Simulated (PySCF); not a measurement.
A PySCF script (with the pyscf-properties extension) for the NMR shieldings of SMILES C(CC)NC, C4H11N, on a GFN2-xTB geometry:

```python
import basis_set_exchange as bse
import numpy as np
from pyscf import gto, dft
from pyscf.prop import nmr

atoms = """
C    -2.309384    0.061222   -0.749937
C    -1.141012   -0.621408   -0.051023
C     0.118031    0.239339   -0.079577
N     1.173897   -0.373865    0.704355
C     2.412736    0.372877    0.665797
H    -3.190538   -0.575472   -0.730671
H    -2.552316    0.999547   -0.256629
H    -2.062603    0.274617   -1.787910
H    -0.933087   -1.578442   -0.536267
H    -1.396961   -0.824962    0.989716
H    -0.094568    1.215659    0.368674
H     0.422734    0.414574   -1.128669
H     1.335824   -1.319679    0.368396
H     2.803170    0.525339   -0.353276
H     3.162964   -0.153009    1.253730
H     2.243515    1.352607    1.114330
"""
names = dict.fromkeys(["C", "N", "H"], "pcSseg-1")
basis = {el: gto.basis.parse(bse.get_basis(n, elements=[el], fmt="nwchem")) for el, n in names.items()}
mol = gto.M(atom=atoms, basis=basis, charge=0, verbose=0)
mf = dft.RKS(mol, xc="PBE0")
mf.grids.level = 2
mf.grids.alignment = dft.numint.BLKSIZE   # the property module wants whole blocks of grid points
mf.conv_tol = 1e-9
mf.kernel()

calc = nmr.RKS(mf)   # GIAO
C = mf.mo_coeff
Co = C[:, mf.mo_occ > 0]
resp = mf.gen_response(singlet=True, hermi=2)
def vind(x):   # induced exchange potential for any number of trial vectors
    d = np.einsum("pi,xij,qj->xpq", C, 2 * x.reshape(-1, C.shape[1], Co.shape[1]), Co, optimize=True)
    return np.einsum("xpq,pi,qj->xij", resp(d - d.transpose(0, 2, 1)), C, Co, optimize=True).ravel()
mo1, _ = nmr.rhf.solve_mo1(calc, with_cphf=vind)
sigma = calc.kernel(mo1)
for i, s in enumerate(sigma):   # ppm
    print("%2d %-2s %9.2f" % (i, mol.atom_pure_symbol(i), np.trace(s) / 3))
```

Task: What does it print?

Result: 
```
 0 C     172.72
 1 C     158.09
 2 C     126.44
 3 N     217.17
 4 C     146.53
 5 H      30.50
 6 H      30.81
 7 H      30.77
 8 H      30.44
 9 H      29.98
10 H      29.35
11 H      29.13
12 H      32.06
13 H      29.18
14 H      28.82
15 H      29.26
```

These numbers come from an equivalent density-fitted implementation of the same equations, which agrees with the script to about 0.01 ppm for H and up to a few tenths of a ppm for heavy atoms, so last digits may differ.

Task: Turn these shieldings into chemical shifts. Referencing at the same level of theory: TMS for 13C (σ = 186.93 ppm), 1H (σ = 31.72 ppm); NH3 for 15N (σ = 267.73 ppm).

Result: Averaging equivalent atoms: C 2: 60.5; C 4: 40.4; C 1: 28.8; C 0: 14.2; N 3: 50.6; H 13/14/15: 2.63; H 10/11: 2.47; H 8/9: 1.50; H 5/6/7: 1.03; H 12: -0.34 ppm. Experimental scales use liquid or dissolved standards, which lie at an offset from isolated NH3 (liquid NH3: subtract about 20 ppm).

Size and cost of the density-fitted run: 140 basis functions, 9 s wall time on 1 thread of an x86-64 server CPU, shared host.
